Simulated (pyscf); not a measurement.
`[SiH3][PH][SiH3]` + `[H][H]` → `[SiH3][PH2]` + `[SiH4]`, a four-centre exchange (singlet surface; P–Si, H–H broken, H–P, H–Si formed). Optimised with ωB97X-D3(BJ)/def2-SVP in PySCF. Energies in eV from the separated reactants.

AM1 to PM7: differences of heats of formation from MOPAC, which are fitted to 298 K values and so differ in kind from electronic energies by zero-point and thermal terms. 

### Question
In single points PM6 puts the saddle at 4.53 eV and the reaction energy at +6.14 eV. Should these be trusted to within a few kcal/mol? Compare with ωB97M-D3(BJ)/def2-TZVP.

### Answer
ωB97M-D3(BJ)/def2-TZVP gives ΔE‡ = 2.78 eV and ΔE = +0.02 eV. PM6 lies 1.75 eV over it in the barrier and 6.12 eV over it in the reaction energy, so on this step it does not hold to within 0.13 eV. At PM6 this geometry lies under one side, so its ΔE‡ may be no barrier of that level. ωB97M-D3(BJ)/def2-TZVP has limits of its own. One saddle was located; it need not be the lowest between these sides.
